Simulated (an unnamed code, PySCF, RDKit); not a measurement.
Noncovalent pair: NH3 (SMILES N) (first 4 atoms) with NH3 (SMILES N); geometry from B3LYP-D3(BJ)/def2-TZVP, rigid monomers moved along the line of their centres of mass till H2···N5 is 2.01 Å.
(charge 0, multiplicity 1):
```json
[
 {"atom": "N", "x (Å)": "-0.2029", "y (Å)": "-0.0362", "z (Å)": "0.2507"},
 {"atom": "H", "x (Å)": "0.0198", "y (Å)": "0.1317", "z (Å)": "1.2308"},
 {"atom": "H", "x (Å)": "0.6132", "y (Å)": "-0.4550", "z (Å)": "-0.1813"},
 {"atom": "H", "x (Å)": "-0.3397", "y (Å)": "0.8660", "z (Å)": "-0.1911"},
 {"atom": "N", "x (Å)": "-0.0836", "y (Å)": "0.0710", "z (Å)": "3.2421"},
 {"atom": "H", "x (Å)": "-0.9062", "y (Å)": "-0.5192", "z (Å)": "3.1852"},
 {"atom": "H", "x (Å)": "0.6160", "y (Å)": "-0.4306", "z (Å)": "3.7771"},
 {"atom": "H", "x (Å)": "-0.3367", "y (Å)": "0.8981", "z (Å)": "3.7704"}
]
```

Interaction energies are E(AB) − E(A) − E(B) at the monomers' geometry in the complex; basis-set methods are counterpoise corrected. Rows marked so take none.

Cores are frozen in the correlated methods. Rows in 6-31G* carry no dispersion term and start afresh at each structure (6-31G* with six Cartesian d functions).

Codes used: unnamed code (Gaussian basis) for Hartree–Fock, density functionals and correlated methods; PySCF for 6-31G* rows, the dispersion terms; RDKit for the force fields. Values without a source in brackets are computed.

```tsv
level	interaction energy (kcal/mol)
MMFF94	-2.96
PBE-D4/def2-TZVPPD	-3.09
BP86/6-31G* (no counterpoise)	-3.94
r2SCAN-D3(BJ)/def2-TZVPPD	-2.59
B3LYP/6-31G*	-2.89
B3LYP/def2-TZVPPD	___
B3LYP-D4/def2-TZVPPD	-2.56
PBE0-D3(BJ)/def2-TZVPPD	-2.93
MP2/aug-cc-pVTZ	___
```

Task: What belongs in the gaps?

Result: 
- B3LYP/def2-TZVPPD, interaction energy (kcal/mol): -1.59
- MP2/aug-cc-pVTZ, interaction energy (kcal/mol): -2.27

The unnamed code is a program for electronic structure.
